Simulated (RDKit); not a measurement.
# One shape, several levels: C2H3Cl2N (SMILES [H]/N=C/C(Cl)Cl)

Aim: a comparison of 3 runs (MMFF94, UFF, extended Hückel) of C2H3Cl2N. The job is set up through a Python script.

The calculation is run with RDKit 2026.09.1.

1 further run of the same task is left out (set aside as unsound or not needed).

### Step 1. The molecule

C2H3Cl2N has 8 atoms, charge 0, and is taken as a singlet. As SMILES, `[H]/N=C/C(Cl)Cl`. The shape is that of a GFN2-xTB optimisation. This is one conformer, not always the lowest.

Bond lengths: N1–C2 1.251 Å, C2–C3 1.493 Å, C3–Cl4 1.778 Å, C3–Cl5 1.779 Å, N1–H6 1.017 Å, C2–H7 1.095 Å, C3–H8 1.091 Å. Angles: N1–C2–C3 118.5°, C2–C3–Cl4 109.0°, C2–C3–Cl5 108.9°, Cl4–C3–Cl5 110.0°, N1–C2–H7 127.0°, C3–C2–H7 114.5°, C2–N1–H6 116.1°, C2–C3–H8 111.7°, Cl4–C3–H8 108.6°, Cl5–C3–H8 108.6°.

### Step 2. A single-point energy at MMFF94 (run 1)

Input file mol.sdf:

```

     RDKit          3D

  8  7  0  0  0  0  0  0  0  0999 V2000
    1.0874   -0.5277    1.0338 N   0  0  0  0  0  0  0  0  0  0  0  0
    0.2152    0.2144    0.5310 C   0  0  0  0  0  0  0  0  0  0  0  0
   -0.3995   -0.1880   -0.7692 C   0  0  0  0  0  0  0  0  0  0  0  0
   -2.1521   -0.3878   -0.5442 Cl  0  0  0  0  0  0  0  0  0  0  0  0
   -0.0824    1.0809   -1.9746 Cl  0  0  0  0  0  0  0  0  0  0  0  0
    1.4830   -0.2186    1.9179 H   0  0  0  0  0  0  0  0  0  0  0  0
   -0.1658    1.1555    0.9419 H   0  0  0  0  0  0  0  0  0  0  0  0
    0.0142   -1.1287   -1.1365 H   0  0  0  0  0  0  0  0  0  0  0  0
  2  1  2  0
  3  2  1  0
  4  3  1  0
  5  3  1  0
  6  1  1  0
  7  2  1  0
  8  3  1  0
M  END
$$$$
```

Input file job.py:

```python
# MMFF94 energy with RDKit
import json
import numpy as np
from rdkit import Chem
from rdkit.Chem import AllChem

molecule = Chem.MolFromMolFile("mol.sdf", removeHs=False)
symbols = [a.GetSymbol() for a in molecule.GetAtoms()]
start = molecule.GetConformer().GetPositions().copy()

props = AllChem.MMFFGetMoleculeProperties(molecule, mmffVariant="MMFF94")
ff = AllChem.MMFFGetMoleculeForceField(molecule, props)
e = ff.CalcEnergy()
g = np.array(ff.CalcGrad()).reshape(-1, 3)
print(f"MMFF94 energy {e:.5f} kcal/mol, gradient norm {np.linalg.norm(g):.4f} kcal/mol/angstrom")
print("atom  type  charge   gradient")
for i, a in enumerate(symbols):
    print(f"{a:<2}{i + 1:<3} {props.GetMMFFAtomType(i):4d} {props.GetMMFFPartialCharge(i):8.4f}  " + " ".join(f"{c:9.4f}" for c in g[i]))
names = ["Bond", "Angle", "StretchBend", "Oop", "Torsion", "VdW", "Ele"]
terms = []
for name in names:
    for other in names:
        getattr(props, f"SetMMFF{other}Term")(other == name)
    terms.append(AllChem.MMFFGetMoleculeForceField(molecule, props).CalcEnergy())
    print(f"{name:<12} {terms[-1]:11.5f} kcal/mol")
json.dump(dict(symbols=symbols, start=start.tolist(), energy=e, gradient=g.tolist(), charges_other=[props.GetMMFFPartialCharge(i) for i in range(len(symbols))], atom_types=[str(props.GetMMFFAtomType(i)) for i in range(len(symbols))], energy_term_names=names, energy_terms=terms), open("results.json", "w"))
```

On the command line:

```bash
python job.py
```

Standard output:

```text
MMFF94 energy 41.19818 kcal/mol, gradient norm 88.1893 kcal/mol/angstrom
atom  type  charge   gradient
N 1      9  -0.8500   -43.4620   37.2642  -24.4224
C 2      3   0.3290    39.5602  -24.5348   31.8215
C 3      1   0.6410    10.2046    0.5549   15.5828
Cl4     12  -0.2900    -2.0082   -0.7350   -1.7866
Cl5     12  -0.2900    -0.6455    0.3079   -2.6288
H 6     27   0.4000     2.6976   -9.6542   -6.2217
H 7      5   0.0600    -5.7434   -4.5595  -12.8783
H 8      5   0.0000    -0.6034    1.3566    0.5337
Bond             1.27682 kcal/mol
Angle            2.39567 kcal/mol
StretchBend     -0.78834 kcal/mol
Oop              0.00000 kcal/mol
Torsion          1.80025 kcal/mol
VdW              1.53765 kcal/mol
Ele             34.97613 kcal/mol
```

Run time: 0.2 s. Hardware: 1 thread of Intel Xeon Platinum 8488C (Sapphire Rapids), shared host.

### Step 3. A single-point energy at UFF (run 2)

Input file mol.xyz:

```xyz
8

N      1.087350    -0.527670     1.033750
C      0.215170     0.214410     0.531000
C     -0.399460    -0.188000    -0.769240
Cl    -2.152090    -0.387770    -0.544200
Cl    -0.082420     1.080910    -1.974590
H      1.482960    -0.218650     1.917920
H     -0.165750     1.155480     0.941860
H      0.014250    -1.128710    -1.136500
```

Input file ff.py:

```python
# UFF energy with RDKit
import json
import numpy as np
from rdkit import Chem
from rdkit.Chem import AllChem
from rdkit.Chem import rdDetermineBonds

mol = Chem.MolFromXYZFile("mol.xyz")
rdDetermineBonds.DetermineBonds(mol, charge=0)
print("perceived SMILES:", Chem.MolToSmiles(Chem.RemoveHs(mol)))
symbols = [a.GetSymbol() for a in mol.GetAtoms()]
start = mol.GetConformer().GetPositions().copy()

ff = AllChem.UFFGetMoleculeForceField(mol)
e = ff.CalcEnergy()
g = np.array(ff.CalcGrad()).reshape(-1, 3)
print(f"UFF energy {e:.5f} kcal/mol, gradient norm {np.linalg.norm(g):.4f} kcal/mol/angstrom")
json.dump(dict(symbols=symbols, start=start.tolist(), energy=e, gradient=g.tolist()), open("results.json", "w"))
```

On the command line:

```bash
python ff.py
```

Standard output:

```text
perceived SMILES: [H]/N=C/C(Cl)Cl
UFF energy 5.01155 kcal/mol, gradient norm 103.3619 kcal/mol/angstrom
```

It took 0.2 s on 1 thread of Intel Xeon Platinum 8488C (Sapphire Rapids), shared host.

### Step 4. Energy and one-electron properties at extended Hückel (run 3)

mol.xyz is that of step 3.

Input file job.py:

```python
import json
import numpy as np
from rdkit import Chem
from rdkit.Chem import AllChem
from rdkit.Chem import rdDetermineBonds
from rdkit.Chem import rdEHTTools

m = Chem.MolFromXYZFile("mol.xyz")
symbols = [a.GetSymbol() for a in m.GetAtoms()]
start = m.GetConformer().GetPositions().copy()

ok, res = rdEHTTools.RunMol(m, keepOverlapAndHamiltonianMatrices=True)
if not ok:
    raise RuntimeError("the extended Hueckel run failed")
eps = np.array(res.GetOrbitalEnergies())
nel = res.numElectrons
homo = (nel + 1) // 2 - 1
print(f"{res.numOrbitals} orbitals, {nel} valence electrons, sum of one-electron energies {res.totalEnergy:.4f} eV")
for i in range(max(0, homo - 5), min(len(eps), homo + 6)):
    print(f"{i + 1:4d} {eps[i]:10.4f} eV", "(HOMO)" if i == homo else "(LUMO)" if i == homo + 1 else "")
q = np.array(res.GetAtomicCharges())
print("Mulliken charges:", " ".join(f"{a}{i + 1}={c:+.3f}" for i, (a, c) in enumerate(zip(symbols, q))))
op = res.GetReducedOverlapPopulationMatrix()
pairs = [(k, i, op[i * (i + 1) // 2 + k]) for i in range(len(symbols)) for k in range(i) if abs(op[i * (i + 1) // 2 + k]) > 0.1]
print("reduced overlap populations above 0.1")
for k, i, p in pairs:
    print(f"  {symbols[k]}{k + 1}-{symbols[i]}{i + 1} {p:7.3f}")
json.dump(dict(symbols=symbols, start=start.tolist(), energy=res.totalEnergy * 23.060548, homo=eps[homo], lumo=eps[homo + 1] if homo + 1 < len(eps) else None, orbital_energies=eps.round(4).tolist(), charges_mulliken=q.tolist(), bond_orders=[[k + 1, i + 1, round(p, 4)] for k, i, p in pairs], nel=nel), open("results.json", "w"))
```

On the command line:

```bash
python job.py
```

Standard output:

```text
23 orbitals, 30 valence electrons, sum of one-electron energies -541.2176 eV
  10   -14.3045 eV
  11   -13.7477 eV
  12   -13.5915 eV
  13   -13.2307 eV
  14   -12.7401 eV
  15   -12.4438 eV (HOMO)
  16    -8.4520 eV (LUMO)
  17     3.0007 eV
  18     4.4339 eV
  19     4.4678 eV
  20     8.0623 eV
Mulliken charges: N1=-0.920 C2=+0.564 C3=+0.487 Cl4=-0.189 Cl5=-0.189 H6=+0.252 H7=+0.008 H8=-0.012
reduced overlap populations above 0.1
  N1-C2   1.165
  C2-C3   0.822
  C3-Cl4   0.621
  C3-Cl5   0.621
  Cl4-Cl5  -0.132
  N1-H6   0.712
  C2-H7   0.783
  C3-H8   0.809
```

Run time: 0.2 s. Hardware: 1 thread of Intel Xeon Platinum 8488C (Sapphire Rapids), shared host.

Atomic charges (e):

| atom | Mulliken |
| --- | --- |
| N1 | -0.920 |
| C2 | +0.564 |
| C3 | +0.487 |
| Cl4 | -0.189 |
| Cl5 | -0.189 |
| H6 | +0.252 |
| H7 | +0.008 |
| H8 | -0.012 |

### Step 5. All runs side by side

| run | level | task | energy (Eh) | largest force (eV/Å) | wall time |
| --- | --- | --- | --- | --- | --- |
| 1 | MMFF94 | energy | 0.065653 | 2.699 | 0.2 s |
| 2 | UFF | energy | 0.007986 | 3.681 | 0.2 s |
| 3 | extended Hückel | properties | -19.889378 | – | 0.2 s |

### Step 6. Results

| quantity | value |
| --- | --- |
| run 3: sum of orbital energies | -19.88938 Eh |
| run 3: HOMO energy | -12.44 eV |
| run 3: LUMO energy | -8.45 eV |
| run 3: HOMO–LUMO gap | 3.99 eV |

What this shows: Force-field and semi-empirical energies have zeros of their own, so their totals don't compare. All runs together took 0.6 s, the longest 0.2 s.
